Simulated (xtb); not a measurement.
CH4S, triplet, at the geometry of the source list (a higher spin typed on purpose: for a closed-shell molecule this is an excited state). Base run: GFN0-xTB in xtb.

Here is a job for xtb.
```
$ xtb mol.xyz --gfn 0 --uhf 2 --json

# file mol.xyz
6

C     -0.50390000    -0.01360000     0.01140000
S      1.12520000     0.78930000    -0.10180000
H     -0.59580000    -0.52580000     0.96380000
H     -1.23950000     0.78140000    -0.05410000
H     -0.63110000    -0.70500000    -0.81550000
H      1.84520000    -0.32630000    -0.00380000
```

The base run was repeated with changes; each row names its change, and settings that it needs were set with it.

```
change         ΔE vs base (kJ/mol)
-------------  -------------------
base                          0.00
etemp = 10000               -125.9
etemp = 1000                  0.00
acc = 30                      0.00
```
